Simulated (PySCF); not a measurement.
## Atomic charges by several schemes

Species: C4H12N (charge +1).
Z-matrix (Å and degrees, GFN2-xTB geometry), rows numbered from 1:
```
C 
C   1  1.5194
C   2  1.5194  1  111.98
C   2  1.5194  1  112.11  3   126.84
N   2  1.5293  1  106.83  3  -116.58
H   1  1.0858  2  109.67  3   -63.46
H   1  1.0874  2  111.54  3   177.59
H   1  1.0875  2  111.47  3    55.43
H   3  1.0874  2  111.48  1  -177.33
H   3  1.0858  2  109.68  1    63.76
H   3  1.0874  2  111.48  1   -55.16
H   4  1.0857  2  109.71  1   -63.33
H   4  1.0875  2  111.51  1    55.64
H   4  1.0875  2  111.45  1   177.77
H   5  1.0276  2  110.19  1   -60.11
H   5  1.0276  2  110.20  1    59.94
H   5  1.0276  2  110.11  1   179.93
```

Density: PBE0/pcSseg-1 (PySCF); schemes: Mulliken, IAO, Hirshfeld and ESP-fitted. Geometry: GFN2-xTB; no solvent, vibrations or thermal averaging.

Question: Give the atomic charges in each scheme.

Answer: In e; atoms taken as equivalent share a row and are averaged (×n: the atom named and its like, n in all):

```
       atom                   environment  Mulliken     IAO  Hirshfeld  ESP-fitted
   C1/C3/C4                 methyl carbon    -0.133  -0.439     -0.104      -0.545
         C2  sp3 carbon bound to nitrogen    -0.588  +0.156     +0.100      +0.535
         N5             ammonium nitrogen    -0.169  -0.320     +0.016      -0.781
    H6 (×9)               methyl hydrogen    +0.149  +0.167     +0.066      +0.178
H15/H16/H17                  N–H hydrogen    +0.271  +0.327     +0.202      +0.426
```

Mean size of the charges over all atoms: ESP-fitted 0.343 e, IAO 0.252 e, Mulliken 0.195 e, Hirshfeld 0.096 e. Each set sums to the total charge, 1, to within 0.001 e. The Mulliken scheme gives each basis function's population to the atom it is centred on and halves the overlap population of two atoms between them. The IAO scheme counts the electrons in orthogonalised intrinsic atomic orbitals, a minimal basis polarised so that it spans the occupied orbitals exactly.

Some averages cover members that differ in this geometry: H6 (×9), ESP-fitted +0.165 to +0.202; H6 (×9), Mulliken +0.139 to +0.170; H6 (×9), IAO +0.157 to +0.187 e.

Lowest charge. The schemes don't all agree: Mulliken C2 (-0.588); IAO C1/C3/C4 (-0.439); Hirshfeld C1/C3/C4 (-0.104); ESP-fitted N5 (-0.781).

Highest charge. The schemes don't all agree: Mulliken H15/H16/H17 (+0.271); IAO H15/H16/H17 (+0.327); Hirshfeld H15/H16/H17 (+0.202); ESP-fitted C2 (+0.535).

Question: How many electrons does the ESP-fitted scheme count on C4?

Answer: Its own charge is -0.547 e, so Z − q = 6.547.

Question: Sum the charges by element, for elements with more than one atom.

Answer: 
| element | atoms | Mulliken | IAO | Hirshfeld | ESP-fitted |
| --- | --- | --- | --- | --- | --- |
| C | 4 | -0.986 | -1.162 | -0.213 | -1.100 |
| H | 12 | +2.155 | +2.482 | +1.198 | +2.881 |

Question: How closely do the schemes follow one another over all atoms?

Answer: Correlation coefficient and root-mean-square difference: IAO with ESP-fitted 0.95, 0.157 e; IAO with Hirshfeld 0.92, 0.187 e; Hirshfeld with ESP-fitted 0.85, 0.314 e; Mulliken with IAO 0.58, 0.226 e; Mulliken with Hirshfeld 0.51, 0.186 e; Mulliken with ESP-fitted 0.40, 0.362 e.

The run behind these numbers computed NMR shieldings as well. Time: 14 s; peak memory 0.71 GiB. Hardware: Intel Xeon Platinum 8488C, one thread, shared host.
